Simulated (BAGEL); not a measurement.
# BH2 (boron dihydride): UHF/3-21G (density fitting with cc-pvqz-jkfit)

What is the vertical ionisation energy of BH2 (boron dihydride) at UHF/3-21G (density fitting with cc-pvqz-jkfit)? 

Program for the calculation: BAGEL 1.2.2.

6 further runs of the same task are left out: 6 set aside as unsound or not needed.

**1. Starting point**

BH2: 3 atoms, total charge 0, spin state doublet. SMILES: `[BH2]`. Geometry: relaxed at PBE0-D4/def2-TZVP.

Bond lengths: B1–H2 1.191 Å, B1–H3 1.191 Å. Angles: H2–B1–H3 129.4°.

**2. A single-point energy at UHF/3-21G (density fitting with cc-pvqz-jkfit)**

job.json reads:

```json
{ "bagel": [

{
  "title": "molecule",
  "basis": "3-21g",
  "df_basis": "cc-pvqz-jkfit",
  "angstrom": true,
  "geometry": [
    { "atom": "B", "xyz": [    0.265070,   -0.167660,    0.129730 ] },
    { "atom": "H", "xyz": [    0.292070,    1.014920,    0.270850 ] },
    { "atom": "H", "xyz": [   -0.557150,   -0.847260,   -0.400590 ] }
  ]
},
{ "title": "uhf", "nopen": 1 },
{ "title": "print", "file": "orbitals.molden", "orbitals": true }

]}
```

Command:

```
$ BAGEL_NUM_THREADS=1 BAGEL job.json > job.out
```

What it wrote:

```text
* using 1 threads per process

  ===============================================================
  ===============================================================

  *** Geometry ***

  { "atom" : "B", "xyz" : [      0.500910,     -0.316831,      0.245154 ] },
  { "atom" : "H", "xyz" : [      0.551932,      1.917921,      0.511832 ] },
  { "atom" : "H", "xyz" : [     -1.052861,     -1.601089,     -0.757005 ] },

  Number of auxiliary basis functions:      208

  Since a DF basis is specified, we compute 2- and 3-index integrals:
    o Being stored without compression. Storage requirement is 0.000 GB

  Number of basis functions:       13
  Number of electrons      :        7

    * METHOD: MOLECULE                             0.01

  *** Open-shell HF ***

  === Nuclear Repulsion ===
     4.6877732076

      * DIIS with orbital gradients will be used.

  === UHF iteration (3-21g) ===
      0        -25.57879730          0.04954488           0.00
      1        -25.59874863          0.01698423           0.00
      2        -25.60141980          0.00699528           0.00
      3        -25.60213881          0.00104349           0.00
      4        -25.60219806          0.00014633           0.00
      5        -25.60220671          0.00004990           0.00
      6        -25.60220902          0.00002522           0.00
      7        -25.60220973          0.00000603           0.00
      8        -25.60220973          0.00000178           0.00
      9        -25.60220973          0.00000034           0.00
     10        -25.60220973          0.00000005           0.00
     11        -25.60220973          0.00000000           0.00
    * SCF iteration converged.

    * S^2 (UHF) is 0.7520

    * Permanent dipole moment:
           (    0.091550,    -0.057907,     0.044807) a.u.

    * METHOD: UHF                                  0.01

    * METHOD: PRINT                                0.00

  ===============================================================
```

Wall time 0.18 s (1 thread of AMD EPYC 9R45 (Zen 5), shared host).

**3. The singlet cation, same level**

input.json reads:

```json
{ "bagel" : [

{
  "title" : "molecule",
  "basis" : "3-21g",
  "df_basis" : "cc-pvqz-jkfit",
  "angstrom" : true,
  "geometry" : [
    { "atom" : "B", "xyz" : [    0.265070,   -0.167660,    0.129730 ] },
    { "atom" : "H", "xyz" : [    0.292070,    1.014920,    0.270850 ] },
    { "atom" : "H", "xyz" : [   -0.557150,   -0.847260,   -0.400590 ] }
  ]
},
{ "title" : "hf", "charge" : 1 },
{ "title" : "print", "file" : "orbitals.molden", "orbitals" : true }

]}
```

Command:

```
$ BAGEL_NUM_THREADS=1 BAGEL input.json > input.out
```

What it wrote:

```text
* using 1 threads per process

  ===============================================================
  ===============================================================

  *** Geometry ***

  { "atom" : "B", "xyz" : [      0.500910,     -0.316831,      0.245154 ] },
  { "atom" : "H", "xyz" : [      0.551932,      1.917921,      0.511832 ] },
  { "atom" : "H", "xyz" : [     -1.052861,     -1.601089,     -0.757005 ] },

  Number of auxiliary basis functions:      208

  Since a DF basis is specified, we compute 2- and 3-index integrals:
    o Being stored without compression. Storage requirement is 0.000 GB

  Number of basis functions:       13
  Number of electrons      :        7

    * METHOD: MOLECULE                             0.01

  *** RHF ***

  === Nuclear Repulsion ===
     4.6877732076

      * DIIS with orbital gradients will be used.

  === RHF iteration (3-21g) ===
      0        -25.24001245          0.03759299           0.00
      1        -25.28184270          0.00800541           0.00
      2        -25.28352966          0.00193333           0.00
      3        -25.28363256          0.00028858           0.00
      4        -25.28363453          0.00002789           0.00
      5        -25.28363455          0.00000161           0.00
      6        -25.28363455          0.00000013           0.00
      7        -25.28363455          0.00000001           0.00
      8        -25.28363455          0.00000000           0.00
    * SCF iteration converged.

    * Permanent dipole moment:
           (   -0.338676,     0.214214,    -0.165756) a.u.

    * METHOD: HF                                   0.01

    * METHOD: PRINT                                0.00

  ===============================================================
```

It took 0.18 s on 1 thread of AMD EPYC 9R45 (Zen 5), shared host.

**4. Summary of results**

At UHF/3-21G (density fitting with cc-pvqz-jkfit):

| quantity | value |
| --- | --- |
| doublet BH2: total energy | -25.60221 Eh |
| doublet BH2: dipole moment | 0.30 D |
| doublet BH2: ⟨S²⟩ | 0.752 |
| singlet cation: total energy | -25.28363 Eh |
| singlet cation: HOMO energy | -23.58 eV |
| singlet cation: LUMO energy | -7.93 eV |
| singlet cation: HOMO–LUMO gap | 15.65 eV |
| vertical ionisation energy (to the singlet cation) | 8.669 eV |

What this shows: Removing an electron at fixed nuclei costs 8.67 eV (836 kJ/mol). 
